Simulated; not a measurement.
# doublet CH3FO+: levels of theory compared

Wanted: a comparison of 6 runs (U-r2SCAN0/STO-3G, U-wB97M-V/STO-3G, U-wB97X/STO-3G, UBLYP/STO-3G, UHSE06/STO-3G, UMP2/STO-3G) of doublet CH3FO+. 

The calculation is run with an electronic-structure code.

68 further runs of the same task are left out: 2 that didn't finish, 66 set aside as unsound or not needed.

### Step 1. The structure to begin with

The species is CH3FO+ (6 atoms), meant as a doublet with charge +1. SMILES of the parent species: `OCF`. Geometry: relaxed at PBE0-D4/def2-TZVP. This is one conformer, not always the lowest. That shape belongs to the parent species and isn't relaxed for this state.

Bond lengths: O1–C2 1.370 Å, C2–F3 1.381 Å, O1–H4 0.962 Å, C2–H5 1.096 Å, C2–H6 1.091 Å. Angles: O1–C2–F3 111.1°, O1–C2–H5 112.9°, O1–C2–H6 107.4°, F3–C2–H5 106.3°, F3–C2–H6 107.8°, C2–O1–H4 109.3°, H5–C2–H6 111.3°.

### Step 2. A single-point energy at U-r2SCAN0/STO-3G (run 1)

Input file job.yaml:

```yaml
crystal:
  periodic: [false, false, false]
  atoms:
    - {symbol: O, position_ang: [-0.794000, -0.697200, -0.247400]}
    - {symbol: C, position_ang: [0.250200, 0.049000, 0.230800]}
    - {symbol: F, position_ang: [-0.094100, 1.383200, 0.323800]}
    - {symbol: H, position_ang: [-0.928700, -0.495100, -1.178000]}
    - {symbol: H, position_ang: [1.136800, 0.004900, -0.412500]}
    - {symbol: H, position_ang: [0.472100, -0.308800, 1.237300]}
basis:
  gaussian:
    orbitals: STO-3G
total_charge: 1
magnetization:
  spin_polarized: true
  initial_magnetization: 1
hamiltonian:
  xc: {name: r2SCAN0}
accuracy: high
```

Started as:

```bash
$ dft run job.yaml --threads 1 --pin off --max-ram 2610MiB --events-out events.jsonl --progress --plain --runs-dir runs
```

Standard output:

```text
Warning: RAYON_NUM_THREADS=1 ignored (pool sized by the plan → 1); use --threads N
Functional definition: r2SCAN0
  name "r2SCAN0"
  parameter a = 0.25
  parameter k0 = 0.174
  parameter k1 = 0.065
  parameter a1 = 4.9479
  exchange = (1 - a)*r2scan_x(k0 = k0, k1 = k1, a1 = a1) + a*exact_x
  correlation = r2scan_c
322 factors; integrals over basis functions are off by at most 3.3e-8 eV
mean field evaluation 1: about -5753.7447 eV, gradient 1.9e1 eV
mean field evaluation 2: about -5753.0076 eV, gradient 2.4e1 eV
mean field evaluation 4: about -5756.4741 eV, gradient 2.1e0 eV
mean field evaluation 8: about -5756.5600 eV, gradient 3.3e-1 eV
mean field evaluation 16: about -5756.5544 eV, gradient 9.0e-3 eV
mean field evaluation 32: about -5756.5544 eV, gradient 9.3e-9 eV
mean field -5756.55440487 eV, -211.5494724461 hartree, gradient 9.3e-9 eV, S^2 0.759284; 4 other end points of the search recorded, 0 dependent functions left out
reference -5756.55440541 eV, -211.5494724659 hartree; 13, 12 occupied and 5, 6 virtual orbitals, 322 factors
Total energy: -5756.55440541 eV, -211.5494724659 hartree
```

Wall time 6 s (1 thread of Arm Neoverse V1, shared host); peak memory 0.22 GiB.

### Step 3. A single-point energy at U-wB97M-V/STO-3G (run 2)

Input file molecule.yaml:

```yaml
crystal:
  periodic: [false, false, false]
  atoms:
    - {symbol: O, position_ang: [-0.794000, -0.697200, -0.247400]}
    - {symbol: C, position_ang: [0.250200, 0.049000, 0.230800]}
    - {symbol: F, position_ang: [-0.094100, 1.383200, 0.323800]}
    - {symbol: H, position_ang: [-0.928700, -0.495100, -1.178000]}
    - {symbol: H, position_ang: [1.136800, 0.004900, -0.412500]}
    - {symbol: H, position_ang: [0.472100, -0.308800, 1.237300]}
basis:
  gaussian: {orbitals: STO-3G}
total_charge: 1
magnetization: {spin_polarized: true, initial_magnetization: 1}
accuracy: high
hamiltonian: {xc: {name: wB97M-V}}
```

Started as:

```bash
$ dft run molecule.yaml --threads 1 --pin off --max-ram 2610MiB --events-out events.jsonl --progress --plain --runs-dir runs
```

Standard output (excerpt; [...] marks lines left out):

```text
Warning: RAYON_NUM_THREADS=1 ignored (pool sized by the plan → 1); use --threads N
Functional definition: wB97M-V
  name "wB97M-V"
[...]
  gx(w, u) = 1 - cx + cx01*u + cx10*w
  gss(w, u) = css00 + css04*u^4 + css10*w + css20*w^2 + css43*w^4*u^3
  gos(w, u) = cos00 + cos10*w + (cos20 + cos21*u)*w^2 + (cos60 + cos61*u)*w^6
[...]
      + integral(e_c_pw_mod_opposite_spin*gos(b97_w_opposite, b97_u_opposite)) + vv10(b, c)
322 factors; integrals over basis functions are off by at most 3.3e-8 eV
138 factors; integrals over basis functions are off by at most 7.5e-10 eV
[...]
mean field -5758.71425482 eV, -211.6288454678 hartree, gradient 6.1e-8 eV, S^2 0.755995; 4 other end points of the search recorded, 0 dependent functions left out
reference -5758.71425683 eV, -211.6288455416 hartree; 13, 12 occupied and 5, 6 virtual orbitals, 322 factors
Total energy: -5758.71425683 eV, -211.6288455416 hartree
```

It took 31 s on 1 thread of Arm Neoverse V1, shared host; peak memory 0.49 GiB.

Runs 3 to 5 aren't shown in full; the table further down has their settings and results.

### Step 4. A single-point energy at UMP2/STO-3G (run 6)

Input file run.yaml:

```yaml
crystal:
  periodic: [false, false, false]
  atoms:
    - symbol: O
      position_ang: [-0.794000, -0.697200, -0.247400]
    - symbol: C
      position_ang: [0.250200, 0.049000, 0.230800]
    - symbol: F
      position_ang: [-0.094100, 1.383200, 0.323800]
    - symbol: H
      position_ang: [-0.928700, -0.495100, -1.178000]
    - symbol: H
      position_ang: [1.136800, 0.004900, -0.412500]
    - symbol: H
      position_ang: [0.472100, -0.308800, 1.237300]
basis:
  gaussian:
    orbitals: STO-3G
total_charge: 1
magnetization:
  spin_polarized: true
  initial_magnetization: 1
correlation:
  method: mp2
  frozen_orbitals: {C: 1, F: 1, H: 0, O: 1}
accuracy: high
```

Started as:

```bash
$ dft run run.yaml --threads 1 --pin off --max-ram 2610MiB --events-out events.jsonl --progress --plain --runs-dir runs
```

Standard output (excerpt; [...] marks lines left out):

```text
Warning: RAYON_NUM_THREADS=1 ignored (pool sized by the plan → 1); use --threads N
Functional definition: HF
  name "HF"
[...]
322 factors; integrals over basis functions are off by at most 3.3e-8 eV
[...]
mean field -5733.51739583 eV, -210.7028779792 hartree, gradient 1.6e-8 eV, S^2 0.761995; 5 other end points of the search recorded, 0 dependent functions left out
3 core orbitals not correlated: weight in the atoms' cores, before any rotation towards them, 1.000 or more for the frozen orbitals, at most 0.000 for the correlated occupied ones
reference -5733.51739583 eV, -210.7028779792 hartree; 10, 9 occupied and 5, 6 virtual orbitals, 322 factors
second order -2.60048199 eV of doubles, -0.00000000 eV of singles
Total energy: -5736.11787782 eV, -210.7984439296 hartree
```

Wall time 0.24 s (1 thread of Arm Neoverse V1, shared host).

### Step 5. All runs side by side

```csv
run,level,frozen core orbitals,energy (Eh),⟨S²⟩,wall time
1,U-r2SCAN0/STO-3G,–,-211.549472,0.759,6 s
2,U-wB97M-V/STO-3G,–,-211.628846,0.756,31 s
3,U-wB97X/STO-3G,–,-211.606103,0.757,12 s
4,UBLYP/STO-3G,–,-211.568428,0.752,3.3 s
5,UHSE06/STO-3G,–,-211.438650,0.756,3.3 s
6,UMP2/STO-3G,3,-210.798444,0.762,0.24 s
```

### Step 6. Results

| quantity | value |
| --- | --- |
| run 6: total energy | -210.79844 Eh |
| run 6: correlation energy (3 core orbitals frozen) | -95.6 mEh |
| run 6: ⟨S²⟩ of the reference determinant | 0.762 |

Totals of different functionals can't be ranked against each other. In runs 1, 2, 3, 4, 5, 6 the basis is minimal, so the values are rough. All runs together took 56 s, the longest 31 s.
